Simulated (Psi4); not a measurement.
# UB3LYP/def2-SVP (sweep point 1) run of C2HO (SMILES C#C[O])

Aim: the vertical electron affinity of C2HO at UB3LYP/def2-SVP (sweep point 1), from 2 runs. 

The calculation is run with Psi4 1.11.

### Step 1. The structure to begin with

C2HO has 4 atoms, charge 0, and is taken as a doublet. As SMILES, `C#C[O]`. The coordinates come from a PBE0-D4/def2-TZVP relaxation.

Bond lengths: C1–C2 1.288 Å, C2–O3 1.167 Å, C1–H4 1.072 Å. Angles: C1–C2–O3 170.9°, C2–C1–H4 137.7°.

### Step 2. A single-point energy at UB3LYP/def2-SVP (sweep point 1)

The input, input.in:

```
memory 1600 mb

molecule {
  0 2
  C     -0.562500     0.217400    -0.417800
  C      0.342300    -0.396600     0.262400
  O      1.068800    -1.106500     0.836800
  H     -0.793100     1.225500    -0.701600
  units angstrom
  symmetry c1
}

set globals {
  reference            uks
  puream               true
  scf_type             pk
  dft_radial_points    99
  dft_spherical_points 590
  maxiter              150
}

energy('b3lyp/def2-SVP')
```

The run is started by

```console
$ psi4 input.in input.out -n 1
```

input.out:

```text
[...]
  Running in c1 symmetry.
[...]
  Nuclear repulsion =   52.604309608544852
[...]
  Multiplicity = 2
[...]
  Nalpha       = 11
  Nbeta        = 10
[...]
    Number of basis functions: 47
[...]
   @UKS iter   1:  -151.70637711191756   -3.63026e-01   9.52799e-03 ADIIS/DIIS
[...]
   @UKS iter  10:  -151.81191136220866   -1.91088e-08   5.69454e-07 DIIS
[...]
   @S^2 Observed:                7.578247230E-01
[...]
    Orbital Energies [Eh]
    ---------------------
    Alpha Occupied:
       1A    -19.217464     2A    -10.313004     3A    -10.236828
       4A     -1.121867     5A     -0.788796     6A     -0.551096
       7A     -0.514247     8A     -0.484886     9A     -0.460852
      10A     -0.295897    11A     -0.274926
    Alpha Virtual:
      12A      0.007524    13A      0.036827    14A      0.086093
      15A      0.163376    16A      0.278490    17A      0.429227
      18A      0.441664    19A      0.485338    20A      0.496577
      21A      0.533097    22A      0.619354    23A      0.643359
      24A      0.667198    25A      0.845280    26A      0.987645
[...]
  @UKS Final Energy:  -151.81191136220866
   => Energetics <=
    Nuclear Repulsion Energy =             52.6043096085448525
    One-Electron Energy =                -309.3035267663376544
    Two-Electron Energy =                 120.8081011674233451
    DFT Exchange-Correlation Energy =     -15.9207953718392119
    Empirical Dispersion Energy =           0.0000000000000000
    VV10 Nonlocal Energy =                  0.0000000000000000
    Total Energy =                       -151.8119113622086900
[...]
 Multipole Moments:
 ------------------------------------------------------------------------------------
     Multipole            Electronic (a.u.)      Nuclear  (a.u.)        Total (a.u.)
 ------------------------------------------------------------------------------------
 L = 1.  Multiply by 2.5417464519 to convert [e a0] to [Debye]
 Dipole X            :          0.9853262           -1.0521430           -0.0668169
 Dipole Y            :         -0.9370929            1.5713089            0.6342160
 Dipole Z            :          0.7755304           -0.9021909           -0.1266605
 Magnitude           :                                                    0.6501825
[...]
```

Wall time 6.6 s (1 thread of Intel Xeon Platinum 8488C (Sapphire Rapids), shared host); peak memory 0.49 GiB.

### Step 3. The singlet anion at the same level

The input, c2ho.in:

```
memory 1.6 GB

molecule system {
  -1 1
  C     -0.562500     0.217400    -0.417800
  C      0.342300    -0.396600     0.262400
  O      1.068800    -1.106500     0.836800
  H     -0.793100     1.225500    -0.701600
  symmetry c1
}

set basis def2-SVP
set puream true
set scf_type pk
set dft_radial_points 99
set dft_spherical_points 590

energy("b3lyp")
print_variables()
```

The run is started by

```console
$ psi4 -n 1 c2ho.in c2ho.out
```

c2ho.out:

```text
[...]
  Running in c1 symmetry.
[...]
  Nuclear repulsion =   52.604309608544852
[...]
  Multiplicity = 1
[...]
  Nalpha       = 11
  Nbeta        = 11
[...]
    Number of basis functions: 47
[...]
   @RKS iter   1:  -151.57846115551604   -2.35110e-01   1.55939e-02 ADIIS/DIIS
[...]
   @RKS iter   8:  -151.86980300913734   -3.63808e-08   2.56175e-07 DIIS
[...]
    Orbital Energies [Eh]
    ---------------------
    Doubly Occupied:
       1A    -18.880873     2A     -9.990850     3A     -9.887825
       4A     -0.801485     5A     -0.441132     6A     -0.244271
       7A     -0.205602     8A     -0.159947     9A     -0.156425
      10A      0.040923    11A      0.051556
[...]
  @RKS Final Energy:  -151.86980300913734
   => Energetics <=
    Nuclear Repulsion Energy =             52.6043096085448525
    One-Electron Energy =                -315.9598682570688197
    Two-Electron Energy =                 127.6750210650259874
    DFT Exchange-Correlation Energy =     -16.1892654256393591
    Empirical Dispersion Energy =           0.0000000000000000
    VV10 Nonlocal Energy =                  0.0000000000000000
    Total Energy =                       -151.8698030091373425
[...]
 Multipole Moments:
 ------------------------------------------------------------------------------------
     Multipole            Electronic (a.u.)      Nuclear  (a.u.)        Total (a.u.)
 ------------------------------------------------------------------------------------
 L = 1.  Multiply by 2.5417464519 to convert [e a0] to [Debye]
 Dipole X            :          1.6682265           -1.0521430            0.6160835
 Dipole Y            :         -1.5486827            1.5713089            0.0226261
 Dipole Z            :          1.3081899           -0.9021909            0.4059990
 Magnitude           :                                                    0.7381775
[...]
```

It took 4.2 s on 1 thread of Intel Xeon Platinum 8488C (Sapphire Rapids), shared host; peak memory 0.49 GiB.

### Step 4. Summary of results

Level: UB3LYP/def2-SVP (sweep point 1).

```
                                                            quantity          value
                                          doublet C2HO: total energy  -151.81191 Eh
                                         doublet C2HO: dipole moment         1.65 D
                    doublet C2HO: HOMO energy (highest over α and β)       -7.08 eV
                     doublet C2HO: LUMO energy (lowest over α and β)       -4.54 eV
                                                  doublet C2HO: ⟨S²⟩          0.758
                                         singlet anion: total energy  -151.86980 Eh
                                          singlet anion: HOMO energy        1.40 eV
                                          singlet anion: LUMO energy        7.80 eV
singlet anion: HOMO–LUMO gap (to an unbound level, set by the basis)        6.40 eV
                   vertical electron affinity (to the singlet anion)       1.575 eV
```

At fixed nuclei the extra electron is bound by 1.58 eV (152 kJ/mol). The HOMO (singlet anion) lies at positive energy, 1.40 eV; only total energies tell whether the electron is bound.
